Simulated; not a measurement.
# A workflow on C4H8O (SMILES CCC(C)=O)

Aim: a point of an energy scan (HF/6-31G*), then a point of an energy scan (HF/6-31G*), then a point of an energy scan (UHF/6-31G*), then a point of an energy scan (UHF/6-31G*), then a point of an energy scan (UHF/6-31G*) of C4H8O. 

The results are computed with an electronic-structure code.

## 1. The molecule

C4H8O has 13 atoms, charge 0, and is taken as a singlet. SMILES: `CCC(C)=O`. The coordinates come from a PBE0-D4/def2-TZVP relaxation.

Bond lengths: C1–C2 1.527 Å, C2–C3 1.512 Å, C3–C4 1.505 Å, C3–O5 1.206 Å, C1–H6 1.091 Å, C1–H7 1.092 Å, C1–H8 1.093 Å, C2–H9 1.094 Å, C2–H10 1.092 Å, C4–H11 1.093 Å, C4–H12 1.095 Å, C4–H13 1.088 Å. Some angles: C1–C2–C3 110.3°, C2–C3–C4 116.7°, C2–C3–O5 121.3°, C4–C3–O5 121.9°, C1–C2–H9 109.9°, C1–C2–H10 110.0°, C3–C2–H9 110.1°, C3–C2–H10 107.8°, C2–C1–H6 110.6°, C2–C1–H7 110.5°.

## 2. A point of an energy scan at HF/6-31G(d) (Cartesian functions, held atoms (3, 2), held distance 1.5874 angstrom) (run 1)

Contents of job.yaml:

```yaml
crystal:
  periodic: [false, false, false]
  atoms:
    - {symbol: C, position_ang: [-1.145600, 1.128600, -0.438000]}
    - {symbol: C, position_ang: [0.104000, 0.866600, 0.400200]}
    - {symbol: C, position_ang: [0.917600, -0.253800, -0.206600]}
    - {symbol: C, position_ang: [0.580900, -1.652300, 0.236700]}
    - {symbol: O, position_ang: [1.778900, -0.032900, -1.021800]}
    - {symbol: H, position_ang: [-1.729800, 1.946300, -0.012200]}
    - {symbol: H, position_ang: [-0.871200, 1.401500, -1.458700]}
    - {symbol: H, position_ang: [-1.791800, 0.248500, -0.484700]}
    - {symbol: H, position_ang: [-0.181700, 0.612400, 1.425300]}
    - {symbol: H, position_ang: [0.731300, 1.759600, 0.423400]}
    - {symbol: H, position_ang: [-0.499800, -1.816400, 0.230900]}
    - {symbol: H, position_ang: [0.914800, -1.787200, 1.270500]}
    - {symbol: H, position_ang: [1.077500, -2.382200, -0.399800]}
basis:
  gaussian: {orbitals: "6-31G*"}
relax: {max_steps: 60, constraints: [{distance: [2, 1], at: 1.5874}]}
hamiltonian: {xc: hf}
```

Command:

```console
dft run job.yaml --threads 1 --pin off --max-ram 2610MiB --events-out events.jsonl --progress --plain --runs-dir runs
```

The program printed:

```text
Warning: RAYON_NUM_THREADS=1 ignored (pool sized by the plan → 1); use --threads N
The last accepted step is kept in runs//last_step.txt (removed where the run ends without a failure and the disk answers)
[... 302 lines left out ...]
Total energy: -6285.71777728 eV, -230.9958677026 hartree
[... 13 lines left out ...]
Dipole moment:    -0.016111     0.005788     0.614618 e Å
```

Run time: 2.1 min. Hardware: 1 thread of Intel Xeon Platinum 8259CL at 2.50GHz (Skylake/Cascade Lake), shared host; peak memory 0.19 GiB.

## 3. A point of an energy scan at HF/6-31G(d) (Cartesian functions, held atoms (3, 2), held distance 1.8897 angstrom) (run 2)

Contents of molecule.yaml:

```yaml
crystal:
  periodic: [false, false, false]
  atoms:
    - {symbol: C, position_ang: [-0.991627, 1.580595, -0.544641]}
    - {symbol: C, position_ang: [-0.357234, 0.553274, 0.381758]}
    - {symbol: C, position_ang: [0.384053, -0.606752, -0.408603]}
    - {symbol: C, position_ang: [1.035336, -1.676511, 0.438350]}
    - {symbol: O, position_ang: [0.420223, -0.625968, -1.597399]}
    - {symbol: H, position_ang: [-1.486495, 2.356004, 0.031273]}
    - {symbol: H, position_ang: [-0.245155, 2.047956, -1.175407]}
    - {symbol: H, position_ang: [-1.724862, 1.117552, -1.193934]}
    - {symbol: H, position_ang: [-1.100137, 0.087422, 1.024925]}
    - {symbol: H, position_ang: [0.372313, 1.014069, 1.043684]}
    - {symbol: H, position_ang: [0.292839, -2.165422, 1.062383]}
    - {symbol: H, position_ang: [1.773528, -1.234435, 1.101137]}
    - {symbol: H, position_ang: [1.512317, -2.409083, -0.198325]}
basis:
  gaussian:
    orbitals: "6-31G*"
magnetization:
  spin_polarized: false
hamiltonian:
  xc: hf
relax:
  max_steps: 60
  constraints: [{distance: [2, 1], at: 1.8897}]
```

Command:

```console
dft run molecule.yaml --threads 1 --pin off --max-ram 2610MiB --events-out events.jsonl --progress --plain --runs-dir runs
```

The program printed:

```text
Warning: RAYON_NUM_THREADS=1 ignored (pool sized by the plan → 1); use --threads N
[... 1 set-up line as earlier in the session ...]
[... 64 lines left out ...]
Total energy: -6284.70554988 eV, -230.9586690315 hartree
[... 13 lines left out ...]
Dipole moment:     0.018750    -0.048053     0.583557 e Å
```

Wall time 25 s (1 thread of Intel Xeon Platinum 8259CL at 2.50GHz (Skylake/Cascade Lake), shared host); peak memory 0.19 GiB.

## 4. A point of an energy scan at UHF/6-31G(d) (Cartesian functions, held atoms (3, 2), held distance 2.2677 angstrom) (run 3)

Contents of in.yaml:

```yaml
crystal:
  periodic: [false, false, false]
  atoms:
    - {symbol: C, position_ang: [-1.023084, 1.631610, -0.534609]}
    - {symbol: C, position_ang: [-0.432684, 0.669079, 0.472477]}
    - {symbol: C, position_ang: [0.450592, -0.712985, -0.465972]}
    - {symbol: C, position_ang: [1.086902, -1.756736, 0.410590]}
    - {symbol: O, position_ang: [0.466774, -0.702625, -1.643794]}
    - {symbol: H, position_ang: [-1.540730, 2.445257, -0.032890]}
    - {symbol: H, position_ang: [-0.250414, 2.059390, -1.162348]}
    - {symbol: H, position_ang: [-1.731581, 1.129678, -1.182833]}
    - {symbol: H, position_ang: [-1.174917, 0.176007, 1.088051]}
    - {symbol: H, position_ang: [0.320362, 1.116169, 1.109647]}
    - {symbol: H, position_ang: [0.329260, -2.219141, 1.034749]}
    - {symbol: H, position_ang: [1.810901, -1.287700, 1.068738]}
    - {symbol: H, position_ang: [1.573720, -2.509301, -0.196604]}
basis:
  gaussian: {orbitals: "6-31G*"}
magnetization: {spin_polarized: true, initial_magnetization: 0}
hamiltonian: {xc: hf}
relax: {max_steps: 60, constraints: [{distance: [2, 1], at: 2.2677}]}
```

Command:

```console
dft run in.yaml --threads 1 --pin off --max-ram 2610MiB --events-out events.jsonl --progress --plain --runs-dir runs
```

The program printed:

```text
Warning: RAYON_NUM_THREADS=1 ignored (pool sized by the plan → 1); use --threads N
[... 1 set-up line as earlier in the session ...]
[... 65 lines left out ...]
Total energy: -6283.36675922 eV, -230.9094693825 hartree
[... 13 lines left out ...]
Dipole moment:     0.053044    -0.101580     0.548611 e Å
```

Run time: 33 s. Hardware: 1 thread of Intel Xeon Platinum 8259CL at 2.50GHz (Skylake/Cascade Lake), shared host; peak memory 0.24 GiB.

## 5. A point of an energy scan at UHF/6-31G(d) (Cartesian functions, held atoms (3, 2), held distance 2.7212 angstrom) (run 4)

Contents of molecule.yaml:

```yaml
crystal:
  periodic: [false, false, false]
  atoms:
    - {symbol: C, position_ang: [-1.068146, 1.703256, -0.520300]}
    - {symbol: C, position_ang: [-0.533276, 0.825820, 0.578447]}
    - {symbol: C, position_ang: [0.530766, -0.838250, -0.535623]}
    - {symbol: C, position_ang: [1.151439, -1.858352, 0.380403]}
    - {symbol: O, position_ang: [0.538147, -0.815007, -1.704715]}
    - {symbol: H, position_ang: [-1.609356, 2.556465, -0.112908]}
    - {symbol: H, position_ang: [-0.265690, 2.085228, -1.140931]}
    - {symbol: H, position_ang: [-1.748178, 1.155004, -1.162176]}
    - {symbol: H, position_ang: [-1.260419, 0.278334, 1.157984]}
    - {symbol: H, position_ang: [0.262255, 1.235882, 1.181219]}
    - {symbol: H, position_ang: [0.377934, -2.293680, 1.002792]}
    - {symbol: H, position_ang: [1.860839, -1.363720, 1.034043]}
    - {symbol: H, position_ang: [1.648786, -2.632279, -0.193035]}
basis:
  gaussian: {orbitals: "6-31G*"}
magnetization: {spin_polarized: true}
hamiltonian: {xc: hf}
relax: {max_steps: 60, constraints: [{distance: [2, 1], at: 2.7212}]}
```

Command:

```console
dft run molecule.yaml --threads 1 --pin off --max-ram 2610MiB --events-out events.jsonl --progress --plain --runs-dir runs
```

The program printed:

```text
Warning: RAYON_NUM_THREADS=1 ignored (pool sized by the plan → 1); use --threads N
[... 1 set-up line as earlier in the session ...]
[... 67 lines left out ...]
Total energy: -6283.04656500 eV, -230.8977024617 hartree
[... 13 lines left out ...]
Dipole moment:     0.078440    -0.141961     0.526711 e Å
```

Wall time 35 s (1 thread of Intel Xeon Platinum 8259CL at 2.50GHz (Skylake/Cascade Lake), shared host); peak memory 0.24 GiB.

## 6. A point of an energy scan at UHF/6-31G(d) (Cartesian functions, held atoms (3, 2), held distance 3.3259 angstrom) (run 5)

Contents of in.yaml:

```yaml
crystal:
  periodic: [false, false, false]
  atoms:
    - {symbol: C, position_ang: [-1.130274, 1.801562, -0.500963]}
    - {symbol: C, position_ang: [-0.658723, 1.023109, 0.691180]}
    - {symbol: C, position_ang: [0.627308, -0.990521, -0.611260]}
    - {symbol: C, position_ang: [1.233427, -1.988405, 0.345021]}
    - {symbol: O, position_ang: [0.644891, -0.981970, -1.777412]}
    - {symbol: H, position_ang: [-1.690590, 2.688195, -0.202433]}
    - {symbol: H, position_ang: [-0.295533, 2.132372, -1.109080]}
    - {symbol: H, position_ang: [-1.779039, 1.201921, -1.129912]}
    - {symbol: H, position_ang: [-1.364616, 0.419675, 1.236105]}
    - {symbol: H, position_ang: [0.179390, 1.390036, 1.258885]}
    - {symbol: H, position_ang: [0.447859, -2.404638, 0.964779]}
    - {symbol: H, position_ang: [1.929856, -1.474132, 0.996892]}
    - {symbol: H, position_ang: [1.741144, -2.778504, -0.196602]}
basis:
  gaussian: {orbitals: "6-31G*"}
magnetization: {spin_polarized: true}
hamiltonian: {xc: hf}
relax: {max_steps: 60, constraints: [{distance: [2, 1], at: 3.3259}]}
```

Command:

```console
dft run in.yaml --threads 1 --pin off --max-ram 2610MiB --events-out events.jsonl --progress --plain --runs-dir runs
```

The program printed:

```text
Warning: RAYON_NUM_THREADS=1 ignored (pool sized by the plan → 1); use --threads N
[... 1 set-up line as earlier in the session ...]
[... 82 lines left out ...]
Total energy: -6283.00136189 eV, -230.8960412781 hartree
[... 13 lines left out ...]
Dipole moment:     0.049122    -0.097252     0.548816 e Å
```

Run time: 46 s. Hardware: 1 thread of Intel Xeon Platinum 8259CL at 2.50GHz (Skylake/Cascade Lake), shared host; peak memory 0.25 GiB.

## 7. Summary of results

| quantity | value |
| --- | --- |
| run 1, HF/6-31G*: total energy | -230.99587 Eh |
| run 1, HF/6-31G*: dipole moment | 2.95 D |
| run 2, HF/6-31G*: total energy | -230.95867 Eh |
| run 2, HF/6-31G*: dipole moment | 2.81 D |
| run 3, UHF/6-31G*: total energy | -230.90947 Eh |
| run 3, UHF/6-31G*: dipole moment | 2.69 D |
| run 3, UHF/6-31G*: ⟨S²⟩ | 0.473 |
| run 4, UHF/6-31G*: total energy | -230.89770 Eh |
| run 4, UHF/6-31G*: dipole moment | 2.65 D |
| run 4, UHF/6-31G*: ⟨S²⟩ | 0.883 |
| run 5, UHF/6-31G*: total energy | -230.89604 Eh |
| run 5, UHF/6-31G*: ⟨S²⟩ | 0.999 |

Mulliken charges (run 1, HF/6-31G*) run from -0.57 on C4 to +0.52 on C3. ⟨S²⟩ (run 3, UHF/6-31G*) is 0.47 where a pure singlet has 0.00: the reference is spin-contaminated. Mulliken charges (run 3, UHF/6-31G*) run from -0.57 on C4 to +0.45 on C3. ⟨S²⟩ (run 4, UHF/6-31G*) is 0.88 where a pure singlet has 0.00: the reference is spin-contaminated. Mulliken charges (run 4, UHF/6-31G*) run from -0.58 on C4 to +0.42 on C3; they depend strongly on the basis. ⟨S²⟩ (run 5, UHF/6-31G*) is 1.00 where a pure singlet has 0.00: the reference is spin-contaminated.
